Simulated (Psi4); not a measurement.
# A workflow on [S3]2− ([S3]2-)

Aim: a geometry optimisation (B3LYP-D4/6-311G**), then the harmonic vibrations of [S3]2− ([S3]2-). 

The calculation is run with Psi4 1.11.

### Step 1. The structure to begin with

[S3]2− has 3 atoms, charge -2, and is taken as a singlet. The coordinates come from a GFN2-xTB relaxation. The run starts from this shape.

Bond lengths: S1–S2 2.028 Å, S2–S3 2.028 Å. Angles: S1–S2–S3 112.4°.

### Step 2. A geometry optimisation at B3LYP-D4/6-311G(d,p) (density fitting) (run 1)

calc.dat

```
memory 1.6 GB

molecule m {
  -2 1
  S      0.713590    -0.159090     1.564150
  S     -0.405490     0.630300     0.067980
  S     -0.308100    -0.471200    -1.632130
}

set basis 6-311G**
set geom_maxiter 60

opt('b3lyp-d4')
```

Started as:

```bash
$ psi4 calc.dat calc.out -n 1
```

calc.out:

```text
Psi4 1.11 release

gradient() will perform analytic gradient computation.

   => Loading Basis Set <=

    Name: 6-311G**
    Role: ORBITAL
    Keyword: BASIS

   => B3LYP-D4(BJ,EEQ)ATM: Empirical Dispersion <=

        a1 =       0.408680
        a2 =       4.538071
       alp =      16.000000
        s6 =       1.000000
        s8 =       2.029294
        s9 =       1.000000
        ga =       3.000000
        gc =       2.000000
        wf =       6.000000

         ---------------------------------------------------------
                                   SCF
                              RKS Reference
                        1 Threads,   1525 MiB Core
         ---------------------------------------------------------

  ==> Geometry <==

    Molecular point group: cs
    Full point group: Cs

    Geometry (in Angstrom), charge = -2, multiplicity = 1:

       Center              X                  Y                   Z               Mass
    ------------   -----------------  -----------------  -----------------  -----------------
         S            0.534529325713    -1.641756680895     0.000000000000    31.972071174400
         S           -0.749150234559    -0.071352887618     0.000000000000    31.972071174400
         S            0.214620908846     1.713109568513     0.000000000000    31.972071174400

  Running in cs symmetry.

  Rotational constants: A =      0.62069  B =      0.09285  C =      0.08077 [cm^-1]
  Rotational constants: A =  18607.81331  B =   2783.52333  C =   2421.32052 [MHz]
  Nuclear repulsion =  173.783652897954028

  Charge       = -2
  Multiplicity = 1
  Electrons    = 50
  Nalpha       = 25
  Nbeta        = 25

  ==> Algorithm <==

  SCF Algorithm Type is DF.
  DIIS enabled.
  MOM disabled.
  Fractional occupation disabled.
  Guess Type is SAD.
  Energy threshold   = 1.00e-08
  Density threshold  = 1.00e-08
  Integral threshold = 1.00e-12

  ==> Primary Basis <==

[... 116 lines left out ...]
   @DF-RKS iter SAD: -1194.30723128893874   -1.19431e+03   0.00000e+00
[... 10 lines left out ...]
   @DF-RKS iter  11: -1194.60588552496506   -3.63798e-12   2.80095e-08 DIIS
[... 44 lines left out ...]
    Total Energy =                      -1194.6058855249673343
[... 272 lines left out ...]
   @DF-RKS iter   0: -1194.57193584046377   -1.19457e+03   3.48161e-03
[... 10 lines left out ...]
  Energy and wave function converged.
[... 38 lines left out ...]
 Dipole Y            :         -0.0682230            0.0000000           -0.0682230
[... 189 lines left out ...]
   @DF-RKS iter   2: -1194.61729724973247   -4.61499e-05   2.38468e-04 ADIIS/DIIS
[... 21 lines left out ...]
  @DF-RKS Final Energy: -1194.61740660575242
[... 67 lines left out ...]
    Weights Tolerance      =       1.00E-15
[... 155 lines left out ...]
   @DF-RKS iter   4: -1194.61762093692050   -1.90137e-06   1.37979e-06 DIIS
[... 24 lines left out ...]
    One-Electron Energy =               -1992.2998649181604378
[... 104 lines left out ...]
	Measures of convergence in internal coordinates in au.
[... 98 lines left out ...]
   @DF-RKS iter   6: -1194.61763988635857   -1.41654e-10   6.55602e-08 DIIS
[... 24 lines left out ...]
    VV10 Nonlocal Energy =                  0.0000000000000000
[... 202 lines left out ...]
                           Total Energy        Delta E     RMS |[F,P]|
[... 42 lines left out ...]
  @DF-RKS Final Energy: -1194.61764187784865
[... 67 lines left out ...]
    Weights Tolerance      =       1.00E-15
[... 25 lines left out ...]
	 - Coordinate -           - BOHR/RAD -       - ANG/DEG -
	 R(1,2)           =         4.119702           2.180052
	 R(2,3)           =         4.119634           2.180016
	 B(1,2,3)         =         1.999055         114.537415

	        --- Internal Coordinate Step in ANG or DEG, aJ/ANG or AJ/DEG ---
	-------------------------------------------------------------------------------
	           Coordinate      Previous         Force          Change          New
	           ----------      --------        ------          ------        ------
	               R(1,2)       2.18005        0.00099        0.00049       2.18054
	               R(2,3)       2.18002        0.00103        0.00050       2.18051
	             B(1,2,3)     114.53741        0.00000        0.00768     114.54509
	-------------------------------------------------------------------------------

	                                 ==> Convergence Check <==

	Measures of convergence in internal coordinates in au.

	Criteria marked as inactive (o), active & met (*), and active & unmet ( ).

	----------------------------------------------------------------------------------------------
	   Step    Total Energy     Delta E     Max Force     RMS Force      Max Disp      RMS Disp
	----------------------------------------------------------------------------------------------
	  Convergence Criteria     1.00e-06 *    3.00e-04 *             o    1.20e-03 *             o
	----------------------------------------------------------------------------------------------
	     6   -1194.61764188   -1.99e-06      1.25e-04 *    1.01e-04 o    9.36e-04 *    7.62e-04 o  ~
	----------------------------------------------------------------------------------------------

Next Geometry in Ang
	Fragment 1 (Ang)

	    S   0.5652963074  -1.7887972929   0.0000000000
	    S  -0.7823774685  -0.0745844749   0.0000000000
	    S   0.2170811611   1.8633817678   0.0000000000

    Final optimized geometry and variables:
    Molecular point group: cs
    Full point group: Cs

    Geometry (in Angstrom), charge = -2, multiplicity = 1:

    S            0.565203414647    -1.788313452056     0.000000000000
    S           -0.782283129120    -0.074572422129     0.000000000000
    S            0.217079714473     1.862885874185     0.000000000000

    Psi4 run time: 0:00:10.37

[set-up sections that repeat, and orbital energies of the middle runs, are left out above]
```

Standard output:

```text
Optimizer: Optimization complete!
```

Run time: 11 s. Hardware: 1 thread of Intel Xeon 6975P-C (Granite Rapids), shared host; peak memory 0.36 GiB.

The path in brief:

| step | energy from the first frame kept (eV) | largest force (eV/Å) |
| --- | --- | --- |
| 0 | 0.0000 | 2.4057 |
| 1 | -0.2421 | 1.0987 |
| 2 | -0.3135 | 0.2782 |
| 3 | -0.3193 | 0.0761 |
| 4 | -0.3199 | 0.0219 |
| 5 | -0.3199 | 0.0066 |

After the run. Bond lengths: S1–S2 2.180 Å, S2–S3 2.180 Å. Angles: S1–S2–S3 114.5°.

### Step 3. The harmonic vibrations at B3LYP-D4/6-311G(d,p) (density fitting) (run 2)

s3.xyz

```xyz
3
S3
S      0.767660    -0.159232     1.703779
S     -0.423408     0.658187     0.071047
S     -0.344252    -0.498945    -1.774826
```

job.py

```python
import psi4

psi4.set_memory(1600000000)
psi4.set_num_threads(1)
psi4.core.set_output_file('s3.out', False)

with open('s3.xyz') as f:
    atoms = ''.join(f.readlines()[2:])
m = psi4.geometry('-2 1\n' + atoms + '')

psi4.set_options({
    'basis': '6-311G**',
    't': 298.15,
    'rotational_symmetry_number': 2,
})

e_tot = psi4.frequency('b3lyp-d4', molecule=m)
print('E =', round(e_tot, 9))
for k in ('ZPVE', 'ENTHALPY', 'GIBBS FREE ENERGY'):
    print(f'{k}: {psi4.variable(k):.8f} Eh')
for k, v in sorted(psi4.core.scalar_variables().items()):
    print(f'{k:45s} {v:18.10f}')
```

Started as:

```bash
$ python job.py
```

s3.out, shortened:

```text
[...]
  Running in cs symmetry.
[...]
  Nuclear repulsion =  161.217075918429657
[...]
  Multiplicity = 1
[...]
  Nalpha       = 25
  Nbeta        = 25
[...]
   @DF-RKS iter  10: -1194.61764175968096   -3.84262e-10   2.38841e-07 DIIS
[...]
   @DF-RKS iter  10: -1194.61764187777226   -7.32143e-11   8.71488e-08 DIIS
[...]
  Total H, Enthalpy at  298.15 [K]                                                    -1194.61044153 [Eh]
[...]
  Total G, Gibbs energy at  298.15 [K]                                                -1194.64289670 [Eh]
[...]
```

On the terminal:

```text
Warning: used thermodynamics relations inappropriate for low-frequency modes: ['178.6982' '381.4295' '403.1869']
E = -1194.617641878
ZPVE: 0.00219459 Eh
ENTHALPY: -1194.61044153 Eh
GIBBS FREE ENERGY: -1194.64289670 Eh
B3LYP-D4(BJ,EEQ)ATM DISPERSION CORRECTION ENERGY      -0.0074839983
CURRENT ENERGY                                  -1194.6176418777
CURRENT REFERENCE ENERGY                        -1194.6176418777
DD SOLVATION ENERGY                                 0.0000000000
DFT FUNCTIONAL TOTAL ENERGY                     -1194.6101578794
DFT TOTAL ENERGY                                -1194.6176418777
DFT VV10 ENERGY                                     0.0000000000
DFT XC ENERGY                                     -62.4158799187
DISPERSION CORRECTION ENERGY                       -0.0074839983
ENTHALPY                                        -1194.6104415340
ENTHALPY CORRECTION                                 0.0072003437
FINDIF NUMBER                                      11.0000000000
GIBBS FREE ENERGY                               -1194.6428966957
GIBBS FREE ENERGY CORRECTION                       -0.0252548180
GRID ELECTRONS ALPHA                               24.9999957207
GRID ELECTRONS BETA                                24.9999957207
GRID ELECTRONS TOTAL                               49.9999914415
NUCLEAR REPULSION ENERGY                          161.2170759184
ONE-ELECTRON ENERGY                             -1991.3261612748
PCM POLARIZATION ENERGY                             0.0000000000
PE ENERGY                                           0.0000000000
SCF ITERATION ENERGY                            -1194.6176418777
SCF ITERATIONS                                     12.0000000000
SCF TOTAL ENERGY                                -1194.6176418777
THERMAL ENERGY                                  -1194.6113857186
THERMAL ENERGY CORRECTION                           0.0062561592
TWO-ELECTRON ENERGY                               697.9148073956
ZERO K ENTHALPY                                 -1194.6154472855
ZPVE                                                0.0021945922
```

It took 21 s on 1 thread of Intel Xeon 6975P-C (Granite Rapids), shared host; peak memory 0.35 GiB.

### Step 4. Outcome

| quantity | value |
| --- | --- |
| run 1, B3LYP-D4/6-311G**: total energy at the end | -1194.61764 Eh |
| run 1, B3LYP-D4/6-311G**: HOMO energy | 4.76 eV |
| run 1, B3LYP-D4/6-311G**: LUMO energy | 7.68 eV |
| run 1, B3LYP-D4/6-311G**: HOMO–LUMO gap | 2.92 eV |
| run 1, B3LYP-D4/6-311G**: dispersion energy | -19.65 kJ/mol |
| run 2, B3LYP-D4/6-311G**: lowest harmonic wavenumber | 179 cm⁻¹ |
| run 2, B3LYP-D4/6-311G**: highest harmonic wavenumber | 403 cm⁻¹ |
| run 2, B3LYP-D4/6-311G**: zero-point energy | 5.8 kJ/mol |
| run 2, B3LYP-D4/6-311G**: ideal-gas entropy at 298.15 K (symmetry number 2 as used) | 68.3 cal/(mol K) |

What this shows: The HOMO of this anion lies above zero, so its frontier levels hang on the basis. The optimisation (run 1, B3LYP-D4/6-311G**) took 6 steps and changed the energy by -0.320 eV. The HOMO (run 1, B3LYP-D4/6-311G**) lies at positive energy, 4.76 eV: either the electron is unbound or self-interaction and a compact basis push the level up; values depend on the basis. All 3 modes are real, so the shape is a minimum at this level.
